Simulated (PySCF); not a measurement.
# C5H14P+: runs on many settings, part 3 of 3

PySCF 2.14.0. Atoms count from 0. The steps go on from the part before.

### Step 5. Shielding tensors: HF/pcSseg-1

What the job is given:

```
{"job": {"kind": "nmr", "xc": "HF", "basis": "pcSseg-1", "pop": false, "scf": {"level_shift": 2.0, "max_cycle": 58}}, "charge": 1, "multiplicity": 1}
C      2.588186     0.996995     0.066337
C      2.113372     0.040387     1.150070
C      0.961920    -0.848899     0.664824
P     -0.424915     0.119692     0.011248
C     -1.970118    -0.822014    -0.100145
C     -3.087525     0.044031    -0.681552
H      1.807935     1.720833    -0.181323
H      3.455718     1.551837     0.411379
H      2.870660     0.457018    -0.834689
H      2.935564    -0.606638     1.457425
H      1.796240     0.608476     2.027067
H      1.300325    -1.518365    -0.134368
H      0.576230    -1.470008     1.481357
H     -0.640728     1.222627     0.805268
H     -0.142963     0.626383    -1.234183
H     -2.229117    -1.173513     0.904343
H     -1.790724    -1.703230    -0.725742
H     -3.264169     0.925170    -0.067381
H     -4.010636    -0.528069    -0.720977
H     -2.850404     0.367968    -1.693114
```

Level: GIAO HF/pcSseg-1 NMR shielding, non-relativistic, gas phase.

Log:

```text
final grid: 143176 points
cycle   1  E = -537.5541957420  dE =  1.618e+00  |g| = 1.117e+00  |ddm| = 3.501e+00
cycle   2  E = -537.8161004430  dE = -2.619e-01  |g| = 5.793e-01  |ddm| = 4.405e-01
cycle   3  E = -537.8914271890  dE = -7.533e-02  |g| = 3.642e-01  |ddm| = 2.534e-01
cycle   4  E = -537.9255089702  dE = -3.408e-02  |g| = 2.319e-01  |ddm| = 1.970e-01
cycle   5  E = -537.9405005063  dE = -1.499e-02  |g| = 1.553e-01  |ddm| = 1.586e-01
cycle   6  E = -537.9475911801  dE = -7.091e-03  |g| = 1.070e-01  |ddm| = 1.240e-01
cycle   7  E = -537.9511024393  dE = -3.511e-03  |g| = 7.461e-02  |ddm| = 9.448e-02
cycle   8  E = -537.9528830587  dE = -1.781e-03  |g| = 5.282e-02  |ddm| = 7.335e-02
cycle   9  E = -537.9537897980  dE = -9.067e-04  |g| = 3.768e-02  |ddm| = 5.431e-02
cycle  10  E = -537.9542605023  dE = -4.707e-04  |g| = 2.710e-02  |ddm| = 4.063e-02
cycle  11  E = -537.9545072243  dE = -2.467e-04  |g| = 1.960e-02  |ddm| = 3.015e-02
cycle  12  E = -537.9546386572  dE = -1.314e-04  |g| = 1.420e-02  |ddm| = 2.241e-02
cycle  13  E = -537.9547086153  dE = -6.996e-05  |g| = 1.036e-02  |ddm| = 1.657e-02
cycle  14  E = -537.9547462315  dE = -3.762e-05  |g| = 7.589e-03  |ddm| = 1.224e-02
cycle  15  E = -537.9547666792  dE = -2.045e-05  |g| = 5.574e-03  |ddm| = 9.077e-03
cycle  16  E = -537.9547778404  dE = -1.116e-05  |g| = 4.109e-03  |ddm| = 6.722e-03
cycle  17  E = -537.9547839809  dE = -6.141e-06  |g| = 3.040e-03  |ddm| = 4.983e-03
cycle  18  E = -537.9547873896  dE = -3.409e-06  |g| = 2.253e-03  |ddm| = 3.715e-03
cycle  19  E = -537.9547892806  dE = -1.891e-06  |g| = 1.675e-03  |ddm| = 2.770e-03
cycle  20  E = -537.9547903360  dE = -1.055e-06  |g| = 1.247e-03  |ddm| = 2.072e-03
cycle  21  E = -537.9547909268  dE = -5.908e-07  |g| = 9.310e-04  |ddm| = 1.553e-03
cycle  22  E = -537.9547912582  dE = -3.314e-07  |g| = 6.965e-04  |ddm| = 1.164e-03
cycle  23  E = -537.9547914450  dE = -1.868e-07  |g| = 5.218e-04  |ddm| = 8.746e-04
cycle  24  E = -537.9547915504  dE = -1.054e-07  |g| = 3.918e-04  |ddm| = 6.568e-04
cycle  25  E = -537.9547916101  dE = -5.974e-08  |g| = 2.945e-04  |ddm| = 4.935e-04
cycle  26  E = -537.9547916441  dE = -3.397e-08  |g| = 2.217e-04  |ddm| = 3.712e-04
cycle  27  E = -537.9547916635  dE = -1.941e-08  |g| = 1.671e-04  |ddm| = 2.795e-04
cycle  28  E = -537.9547916746  dE = -1.109e-08  |g| = 1.262e-04  |ddm| = 2.106e-04
cycle  29  E = -537.9547916810  dE = -6.368e-09  |g| = 9.540e-05  |ddm| = 1.592e-04
cycle  30  E = -537.9547916846  dE = -3.665e-09  |g| = 7.224e-05  |ddm| = 1.204e-04
cycle  31  E = -537.9547916867  dE = -2.102e-09  |g| = 5.479e-05  |ddm| = 9.131e-05
cycle  32  E = -537.9547916880  dE = -1.224e-09  |g| = 4.152e-05  |ddm| = 6.944e-05
cycle  33  E = -537.9547916887  dE = -6.974e-10  |g| = 3.153e-05  |ddm| = 5.256e-05
level shift removed, Fock matrix diagonalised once more
converged SCF energy = -537.9547916887

GIAO shielding tensors (ppm)
atom      isotropic    diamagn.    paramagn.     s11        s22        s33       span
  0 C      177.539     248.673     -71.134    169.665    174.452    188.500     18.835
  1 C      174.331     246.168     -71.837    169.693    172.787    180.514     10.821
  2 C      174.728     257.823     -83.095    158.244    172.135    193.803     35.559
  3 P      392.297     969.402    -577.104    335.507    373.049    468.336    132.829
  4 C      181.910     256.245     -74.335    172.148    180.409    193.173     21.025
  5 C      182.855     243.757     -60.902    176.454    177.645    194.467     18.013
  6 H       31.555      31.690      -0.135     26.279     31.997     36.389     10.110
  7 H       29.995      27.478       2.517     24.932     26.430     38.623     13.692
  8 H       30.956      30.307       0.650     26.744     28.677     37.448     10.704
  9 H       29.705      29.022       0.683     23.909     27.342     37.865     13.956
 10 H       30.481      30.797      -0.316     25.640     28.701     37.103     11.464
 11 H       29.821      33.190      -3.369     24.910     28.295     36.258     11.349
 12 H       29.751      33.060      -3.309     23.558     28.735     36.960     13.402
 13 H       27.277      32.235      -4.958     22.211     26.794     32.825     10.613
 14 H       26.950      32.417      -5.466     21.544     27.032     32.274     10.730
 15 H       29.903      31.807      -1.904     24.128     28.675     36.906     12.778
 16 H       29.873      32.085      -2.211     24.099     28.677     36.844     12.744
 17 H       30.717      28.083       2.634     25.543     28.891     37.719     12.176
 18 H       29.666      25.675       3.991     24.093     26.264     38.642     14.549
 19 H       30.687      28.219       2.468     25.523     28.758     37.779     12.256
```

Wall time 15 s (1 thread of Arm Neoverse V1, shared host).

Despite a large level shift, the SCF converged in 33 cycles.

In short: δ C1 19.0, C2 18.7, C0 15.8, C4 11.5, H13 5.04, H11 2.37 ppm (means over like atoms).

### Step 6. NMR shieldings: PBE0/6-31G in methanol

Settings changed since step 5:

```diff
@@ -1,2 +1,2 @@
-{"job": {"kind": "nmr", "xc": "HF", "basis": "pcSseg-1", "pop": false, "scf": {"level_shift": 2.0, "max_cycle": 58}}, "charge": 1, "multiplicity": 1}
+{"job": {"kind": "nmr", "xc": "PBE0", "basis": "6-31G", "solvent": "methanol", "pop": true, "scf": {"guess": "huckel"}}, "charge": 1, "multiplicity": 1}
 C      2.588186     0.996995     0.066337
```

With the program's defaults for keys left out, this is: GIAO PBE0/6-31G NMR shielding, non-relativistic, IEF-PCM methanol.

Log:

```text
final grid: 143176 points
cycle   1  E = -537.3907645364  dE = -1.347e+00  |g| = 2.901e+00  |ddm| = 5.630e+00
cycle   2  E = -537.1775943940  dE =  2.132e-01  |g| = 2.829e+00  |ddm| = 5.807e+00
cycle   3  E = -539.6597746940  dE = -2.482e+00  |g| = 1.703e-01  |ddm| = 4.030e+00
cycle   4  E = -539.6653960794  dE = -5.621e-03  |g| = 1.019e-01  |ddm| = 2.827e-01
cycle   5  E = -539.6682122128  dE = -2.816e-03  |g| = 1.038e-02  |ddm| = 1.077e-01
cycle   6  E = -539.6682377742  dE = -2.556e-05  |g| = 3.920e-03  |ddm| = 1.572e-02
cycle   7  E = -539.6682424133  dE = -4.639e-06  |g| = 7.237e-04  |ddm| = 5.677e-03
cycle   8  E = -539.6682425432  dE = -1.300e-07  |g| = 2.245e-04  |ddm| = 9.391e-04
cycle   9  E = -539.6682425574  dE = -1.412e-08  |g| = 1.435e-05  |ddm| = 2.476e-04
cycle  10  E = -539.6682425574  dE = -6.264e-11  |g| = 7.191e-06  |ddm| = 3.001e-05
converged SCF energy = -539.6682425574

GIAO shielding tensors (ppm)
atom      isotropic    diamagn.    paramagn.     s11        s22        s33       span
  0 C      186.715     247.666     -60.951    177.886    182.797    199.462     21.576
  1 C      180.394     241.007     -60.613    173.263    177.407    190.513     17.249
  2 C      180.179     253.853     -73.673    158.281    181.604    200.654     42.373
  3 P      476.679     968.957    -492.278    422.041    465.615    542.382    120.341
  4 C      188.490     253.875     -65.385    173.629    188.588    203.254     29.625
  5 C      189.622     244.048     -54.426    181.094    181.996    205.776     24.681
  6 H       31.838      29.272       2.566     26.351     33.056     36.106      9.754
  7 H       31.589      29.610       1.979     26.679     28.510     39.577     12.898
  8 H       31.839      29.808       2.030     27.859     29.749     37.908     10.049
  9 H       30.803      29.948       0.855     25.036     28.782     38.591     13.556
 10 H       31.069      29.339       1.730     26.252     29.649     37.307     11.055
 11 H       30.192      31.304      -1.112     24.621     29.226     36.729     12.107
 12 H       30.288      31.283      -0.995     23.414     29.839     37.610     14.196
 13 H       28.348      30.047      -1.699     23.124     27.351     34.570     11.446
 14 H       28.012      30.188      -2.176     22.314     27.746     33.977     11.663
 15 H       30.385      30.919      -0.534     23.957     29.666     37.532     13.575
 16 H       30.397      30.925      -0.529     23.906     29.715     37.569     13.664
 17 H       31.526      28.015       3.511     26.341     30.124     38.112     11.771
 18 H       31.152      28.067       3.084     25.534     28.188     39.733     14.199
 19 H       31.541      28.021       3.519     26.388     30.063     38.171     11.783
```

Wall time 12 s (1 thread of Arm Neoverse V1, shared host); peak memory 0.85 GiB.

Key values: σ C2 180.2, C1 180.4, C0 186.7, C4 188.5, H13 28.18, H11 30.24 ppm (means over like atoms).

### Step 7. Run by run: NMR shifts

Isotropic shieldings (ppm) of some atoms, chosen among heavy atoms and hydrogens apart, means over like atoms, with basis size and wall time:

```csv
run,C2,C1,C0,C4,H13,H17,P3,functions,time
PW91/3-21G,182.1,182.4,188.1,190.2,28.29,31.22,504.6,86,11 s
wB97X-D/pcSseg-1,163.9,165.2,170.3,172.3,26.61,30.11,354.6,179,28 s
HF/pcSseg-1,174.7,174.3,177.5,181.9,27.11,30.36,392.3,179,15 s
PBE0/6-31G in methanol,180.2,180.4,186.7,188.5,28.18,31.41,476.7,86,12 s
```

### Step 8. Results

What follows sums up all 3 parts.

| quantity | value |
| --- | --- |
| ¹³C shifts against TMS (PW91/3-21G) | 23.0, 22.7, 17.0, 14.9, 13.1 ppm |
| ¹H shifts against TMS (PW91/3-21G, means over atoms taken as alike) | 4.85, 2.79, 2.61, 2.36, 1.93, 1.50 ppm |
| ³¹P shifts against PH3 (PW91/3-21G) | 149.0 ppm |
| largest coupling of the table (revPBE/3-21G) | ¹J(P,H) P3–H13, 272.6 Hz (mean over like pairs) |
| range of the shielding of P3 | 354.6 to 504.6 ppm |

In words: Single values in the summary come from the first sound run of each kind (PW91/3-21G; revPBE/3-21G), which need not be the best level. At PW91/3-21G: The widest tensor belongs to P3: span 121 ppm, with a paramagnetic part of -457 ppm. The basis of revPBE/3-21G has no polarisation functions, so its couplings are far from converged. Of the pairs tabulated at revPBE/3-21G, P3–H13 (mean over like pairs) couples most strongly (272.6 Hz; Fermi contact 270.8 Hz). Couplings across rotatable bonds belong to this one conformer; where others are populated, the observed values are averages, and the simulated multiplets take (2 J gauche + J anti)/3 across rotating chain bonds. Across the 4 runs the shielding of P3 moves most, between 354.6 (wB97X-D/pcSseg-1) and 504.6 ppm (PW91/3-21G). Couplings from bases without tight functions are rough.
